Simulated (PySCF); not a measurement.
Gas-phase reaction: 2 Al(CH3)Cl2 + 4 t-C2H2Cl2 ⇌ 2 AlH(CH3)2 + 3 C2Cl4

Energies from PySCF, thermal terms from the rigid-rotor harmonic-oscillator model, ideal gas at 1 bar. † marks an energy on the PBE0/def2-TZVP geometry and frequencies; other levels use their own. 6-31G* has spherical d functions here. All species are closed-shell singlets. Al(CH3)Cl2, AlH(CH3)2: computed as isolated molecules; such fragments, hydroxides, amides, oligomers or adducts are transient or little studied in the gas.

PBE0/def2-QZVP† gives ΔH°(298 K) = 778 kJ.

### Question
What do LDA/def2-TZVP†, HF/6-31G*, M06-2X/def2-TZVP† give?

### Answer
LDA/def2-TZVP†: 651 kJ; HF/6-31G*: 962 kJ; M06-2X/def2-TZVP†: 803 kJ. For scale, ΔH°(298 K) is 778 kJ at this level, 783 kJ at ωB97M-V/def2-TZVP†, and runs from 651 to 963 kJ over the 19 levels computed.
